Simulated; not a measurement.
System: hept-1-ene, C7H14, net charge 0, singlet state. SMILES: C=CCCCCC
Coordinates optimised at B3LYP-D3(BJ)/def2-TZVP:
```
C
H 1 1.0944
H 1 1.0954 2 106.17
C 1 1.5257 2 109.68 3 -118.11
H 4 1.0959 1 109.30 2 -64.23
H 4 1.0960 5 106.02 1 117.73
C 4 1.5266 5 109.22 6 117.61
H 7 1.0948 4 109.15 5 64.57
H 7 1.0949 8 106.08 4 -117.49
C 7 1.5260 8 109.56 9 -118.19
H 10 1.0915 7 111.53 8 58.03
H 10 1.0927 11 107.74 7 122.12
H 10 1.0928 11 107.74 12 115.74
C 1 1.5331 2 108.96 3 117.56
H 14 1.0938 1 109.70 2 62.95
H 14 1.0966 15 106.66 1 -117.32
C 14 1.4966 15 109.67 16 -118.23
C 17 1.3268 14 125.33 15 -4.04
H 18 1.0825 17 121.76 14 -179.29
H 18 1.0846 19 116.82 17 179.82
H 17 1.0879 18 118.90 19 -0.38
```
Charge 0, spin multiplicity 1.


Quantity: enthalpy of formation at 298 K (from the atomisation energy, B3LYP-D3(BJ)/def2-TZVP harmonic zero-point and thermal terms from the program, and the atoms' enthalpies of formation in the G2/97 table; no spin-orbit terms, and no core term in the frozen-core levels), in kcal/mol. Correlated levels leave the core frozen unless marked. Open shells are spin-unrestricted. No spin-orbit coupling. No relativistic terms. The coupled-cluster limit lacks core correlation, which all-electron functionals hold. Basis-set limits of correlation are two-point, X^-3; Hartree-Fock from the larger set. [CCSD(T)-MP2]/basis is that difference in the basis named.

Measured: -14.9 kcal/mol (CRC Handbook, as tabulated in the package chemicals); it holds spin-orbit and relativistic effects, and any other conformers, which these rows lack, and core correlation, which the frozen-core levels lack. This is an older compilation, not checked against later work.

| level | program | enthalpy of formation at 298 K (kcal/mol) | error against measurement |
|---|---|---|---|
| HF/6-31G* | unnamed code | 475.6 | 490.5 |
| BLYP-D4/def2-TZVPD | unnamed code + dftd4 | -1.1 | 13.8 |
| revPBE-D3(BJ)/def2-TZVPD | unnamed code + dftd3 | -1.8 | 13.1 |
| PBE0/6-31G* | unnamed code | -26.8 | -11.9 |
| HSE06/def2-TZVPD | unnamed code | -21.1 | -6.2 |
| CAM-B3LYP-D4/def2-TZVPD | unnamed code + dftd4 | -20.5 | -5.6 |
| LC-wPBE-D3(BJ)/def2-TZVPD | unnamed code + dftd3 | -18.5 | -3.6 |
| LC-wPBE/def2-TZVPD | unnamed code | -9.3 | 5.6 |
| wB97M-V/def2-TZVPD | unnamed code | -14.5 | 0.4 |
| MP2/aug-cc-pVDZ | unnamed code | 86.3 | 101.2 |
| RI-MP2/aug-cc-pVTZ | unnamed code | 4.4 | 19.3 |
| RI-MP2/aug-cc-pVQZ | unnamed code | -16.7 | -1.8 |
| SCS-MP2/aug-cc-pVDZ | unnamed code | 96.6 | 111.5 |
| RI-MP2/CBS(cc-pVTZ,cc-pVQZ)+[CCSD(T)-MP2]/cc-pVTZ | unnamed code | -12.7 | 2.2 |
| RI-MP2/CBS(aug-cc-pVTZ,aug-cc-pVQZ)+[CCSD(T)-MP2]/aug-cc-pVTZ | unnamed code | -12.2 | 2.7 |

Nearest to the measured value here: wB97M-V/def2-TZVPD; farthest: HF/6-31G*.
